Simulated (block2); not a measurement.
# DMRG/STO-6G run of SiHCl (SMILES [SiH]Cl), part 2 of 2

block2 0.5.4.

### Step 3. The doublet anion: a single-point energy at DMRG/STO-6G

dmrg.py reads:

```python
import numpy as np
from pyscf import cc, dft, gto, mcscf, mp, scf
from pyblock2._pyscf.ao2mo import integrals as itg
from pyblock2.driver.core import DMRGDriver, SymmetryTypes

mol = gto.M(atom=[
    ("Si", (-0.530980, 0.539630, -0.241950)),
    ("Cl", (1.274820, 0.366150, 0.741180)),
    ("H", (-0.743840, -0.905770, -0.499230)),
], basis="sto-6g", charge=-1, spin=1, verbose=3, max_memory=2000)
print("nao = %d" % (mol.nao))
mf = scf.ROHF(mol)
mf.conv_tol = 1e-10
mf.max_cycle = 200
mf.kernel()
if not mf.converged:
    mf = mf.newton().run(mf.mo_coeff, mf.mo_occ)
print("E(SCF) = %.10f" % (mf.e_tot))
# MP2, CCSD and CCSD(T) with the same frozen core
ref = scf.UHF(mol).run(mf.make_rdm1(), conv_tol=1e-10)
pt = mp.MP2(ref, frozen=10).run()
mycc = cc.CCSD(ref, frozen=10)
mycc.max_cycle = 150
mycc.kernel()
print("MP2 total energy = %.10f" % (pt.e_tot))
if mycc.converged:
    print("E(CCSD) = %.10f" % (mycc.e_tot))
    print("CCSD(T) total energy = %.10f" % (mycc.e_tot + mycc.ccsd_t()))
# a few density functionals on the same geometry and basis
ks = dft.UKS(mol, xc="b3lyp").set(conv_tol=1e-9, verbose=3).run(mf.make_rdm1())
if ks.converged:
    print(f"E(B3LYP) = {ks.e_tot:.8f}")
ks = dft.UKS(mol, xc="tpssh").set(conv_tol=1e-9, verbose=3).run(mf.make_rdm1())
if ks.converged:
    print(f"E(TPSSh) = {ks.e_tot:.8f}")
ks = dft.UKS(mol, xc="bhandhlyp").set(conv_tol=1e-9, verbose=3).run(mf.make_rdm1())
if ks.converged:
    print(f"E(BHLYP) = {ks.e_tot:.8f}")
ks = dft.UKS(mol, xc="tpss").set(conv_tol=1e-9, verbose=3).run(mf.make_rdm1())
if ks.converged:
    print(f"E(TPSS) = {ks.e_tot:.8f}")
# rotate to MP2 natural orbitals
occ_no, mo = mcscf.addons.make_natural_orbitals(mp.MP2(mf.to_uhf(), frozen=10).run())
mf.mo_coeff = mo
ncas, n_elec, spin, ecore, h1e, g2e, orb_sym = itg.get_rhf_integrals(mf, ncore=10, ncas=9, pg_symm=False, g2e_symm=1)
dmrg = DMRGDriver(scratch="./tmp", symm_type=SymmetryTypes.SU2, stack_mem=1500 << 20, n_threads=1)
# order the orbitals along the chain
idx = dmrg.orbital_reordering(h1e, g2e, method="fiedler")
print("orbital order:", idx.tolist())
h1e = h1e[np.ix_(idx, idx)]
g2e = g2e[np.ix_(idx, idx, idx, idx)]
orb_sym = np.array(orb_sym)[idx]
dmrg.initialize_system(n_sites=ncas, n_elec=n_elec, spin=spin, orb_sym=orb_sym)
mpo = dmrg.get_qc_mpo(h1e=h1e, g2e=g2e, ecore=ecore, iprint=0)
occs = np.array([1.9] * 6 + [1.0] * 1 + [0.1] * 2)[idx]
psi = dmrg.get_random_mps(tag="GS", bond_dim=12, nroots=1, occs=occs)
bond_dims = [12] * 4 + [25] * 4 + [50] * 4 + [100] * 2
noises = [0.001] * 4 + [0.0001] * 4 + [0.0001] * 4 + [1e-05] * 2 + [0]
thrds = [1e-08] * 14
e = dmrg.dmrg(mpo, psi, n_sweeps=20, tol=1e-07, bond_dims=bond_dims, noises=noises, thrds=thrds, iprint=1)
ms, dws, es = dmrg.get_dmrg_results()
print("DW = %.3e" % (dws[-1]))
print(f"final energy = {e:.10f}")
dm1 = dmrg.get_1pdm(psi)
print("occupation numbers =", np.round(np.linalg.eigvalsh(dm1)[::-1], 5).tolist())
print("largest bipartite entropy = %.4f" % (max(dmrg.get_bipartite_entanglement(psi))))
csf, coef = dmrg.get_csf_coefficients(psi, cutoff=0.05, iprint=1)
print(f"c0^2 = {np.max(np.abs(coef)) ** 2:.4f}")
# FCI check
ci = mcscf.CASCI(mf, 9, (7, 6))
ci.fix_spin_(ss=0.75)
ci.fcisolver.conv_tol = 1e-10
ci.fcisolver.max_cycle = 200
ci.kernel()
print(f"E(FCI) = {ci.e_tot:.10f}")
```

Run with:

```sh
python dmrg.py
```

What it wrote:

```text
nao = 19
converged SCF energy = -746.292828989534
E(SCF) = -746.2928289895
converged SCF energy = -746.294129646919  <S^2> = 0.75517969  2S+1 = 2.005173
E(UMP2) = -746.314490887246  E_corr = -0.0203612403269319
E(SCS-UMP2) = -746.318048333887  E_corr = -0.0239186869684689
E(UCCSD) = -746.323947551033  E_corr = -0.02981790411414874
MP2 total energy = -746.3144908872
E(CCSD) = -746.3239475510
UCCSD(T) correction = -0.000147037698507508
CCSD(T) total energy = -746.3240945887
converged SCF energy = -747.491190218145  <S^2> = 0.75123151  2S+1 = 2.0012311
E(B3LYP) = -747.49119022
converged SCF energy = -747.54251759311  <S^2> = 0.75185729  2S+1 = 2.0018564
E(TPSSh) = -747.54251759
converged SCF energy = -747.507159628128  <S^2> = 0.75186026  2S+1 = 2.0018594
E(BHLYP) = -747.50715963
converged SCF energy = -747.538743909335  <S^2> = 0.75168616  2S+1 = 2.0016854
E(TPSS) = -747.53874391
E(UMP2) = -746.313472938081  E_corr = -0.0206439485465997
E(SCS-UMP2) = -746.31707131687  E_corr = -0.0242423273364726
orbital order: [7, 5, 6, 4, 8, 3, 0, 2, 1]

Sweep =    0 | Direction =  forward | Bond dimension =   12 | Noise =  1.00e-03 | Dav threshold =  1.00e-08
Time elapsed =      0.020 | E =    -746.3194367262 | DW = 5.51261e-05

Sweep =    1 | Direction = backward | Bond dimension =   12 | Noise =  1.00e-03 | Dav threshold =  1.00e-08
Time elapsed =      0.043 | E =    -746.3235509396 | DE = -4.11e-03 | DW = 2.95766e-04

Sweep =    2 | Direction =  forward | Bond dimension =   12 | Noise =  1.00e-03 | Dav threshold =  1.00e-08
Time elapsed =      0.068 | E =    -746.3236477789 | DE = -9.68e-05 | DW = 2.60315e-04

Sweep =    3 | Direction = backward | Bond dimension =   12 | Noise =  1.00e-03 | Dav threshold =  1.00e-08
Time elapsed =      0.093 | E =    -746.3236639800 | DE = -1.62e-05 | DW = 2.68322e-04

Sweep =    4 | Direction =  forward | Bond dimension =   25 | Noise =  1.00e-04 | Dav threshold =  1.00e-08
Time elapsed =      0.128 | E =    -746.3241038010 | DE = -4.40e-04 | DW = 2.23977e-06

Sweep =    5 | Direction = backward | Bond dimension =   25 | Noise =  1.00e-04 | Dav threshold =  1.00e-08
Time elapsed =      0.172 | E =    -746.3241150264 | DE = -1.12e-05 | DW = 3.08787e-06

Sweep =    6 | Direction =  forward | Bond dimension =   25 | Noise =  1.00e-04 | Dav threshold =  1.00e-08
Time elapsed =      0.215 | E =    -746.3241165984 | DE = -1.57e-06 | DW = 2.92546e-06

Sweep =    7 | Direction = backward | Bond dimension =   25 | Noise =  1.00e-04 | Dav threshold =  1.00e-08
Time elapsed =      0.259 | E =    -746.3241165999 | DE = -1.55e-09 | DW = 3.07152e-06

Sweep =    8 | Direction =  forward | Bond dimension =   50 | Noise =  1.00e-04 | Dav threshold =  1.00e-08
Time elapsed =      0.322 | E =    -746.3241225172 | DE = -5.92e-06 | DW = 9.78441e-08

Sweep =    9 | Direction = backward | Bond dimension =   50 | Noise =  1.00e-04 | Dav threshold =  1.00e-08
Time elapsed =      0.400 | E =    -746.3241226394 | DE = -1.22e-07 | DW = 8.30079e-08

Sweep =   10 | Direction =  forward | Bond dimension =   50 | Noise =  1.00e-04 | Dav threshold =  1.00e-08
Time elapsed =      0.476 | E =    -746.3241226412 | DE = -1.83e-09 | DW = 9.88962e-08

Sweep =   11 | Direction = backward | Bond dimension =   50 | Noise =  1.00e-04 | Dav threshold =  1.00e-08
Time elapsed =      0.552 | E =    -746.3241226395 | DE = 1.75e-09 | DW = 8.29743e-08

Sweep =   12 | Direction =  forward | Bond dimension =  100 | Noise =  1.00e-05 | Dav threshold =  1.00e-08
Time elapsed =      0.665 | E =    -746.3241226449 | DE = -5.43e-09 | DW = 3.74572e-11

Sweep =   13 | Direction = backward | Bond dimension =  100 | Noise =  1.00e-05 | Dav threshold =  1.00e-08
Time elapsed =      0.795 | E =    -746.3241226449 | DE = 1.01e-11 | DW = 5.09765e-11

Sweep =   14 | Direction =  forward | Bond dimension =  100 | Noise =  0.00e+00 | Dav threshold =  1.00e-08
Time elapsed =      0.899 | E =    -746.3241226449 | DE = 1.56e-12 | DW = 2.49023e-20

DW = 2.490e-20
final energy = -746.3241226449
occupation numbers = [1.99992, 1.99963, 1.99906, 1.99322, 1.98471, 1.97306, 1.00083, 0.03047, 0.0191]
largest bipartite entropy = 0.1053
mps center changed (temporarily)
DTRIE T =      0.000
Number of CSF =          3 (cutoff =      0.05)
Sum of weights of included CSF =    0.986190017539694

CSF          0 02-202222  =    0.986149689556928
CSF          1 20-202222  =   -0.103389537864781
CSF          2 02-022222  =   -0.054858096818749
c0^2 = 0.9725
CASCI E = -746.324122645133  E(CI) = -28.5992760560379  S^2 = 0.7500000
E(FCI) = -746.3241226451
```

Wall time 6.6 s (1 thread of Intel Xeon 6975P-C (Granite Rapids), shared host); peak memory 0.28 GiB.

### Step 4. Results

What follows sums up all 2 parts.

At DMRG/STO-6G, 10 core orbitals frozen:

| quantity | value |
| --- | --- |
| run 1, DMRG/STO-6G: total energy | -746.50044 Eh |
| run 1, DMRG/STO-6G: T1 diagnostic of the CCSD step | 0.011 |
| doublet anion: total energy | -746.32412 Eh |
| vertical electron affinity (to the doublet anion) | -4.798 eV |

What this shows: The anion lies 4.80 eV (463 kJ/mol) above the neutral: the electron isn't bound at this level, and such a value depends on the basis. Without diffuse functions anions come out too high. In a minimal basis such a difference can be off by several eV, whatever the method.
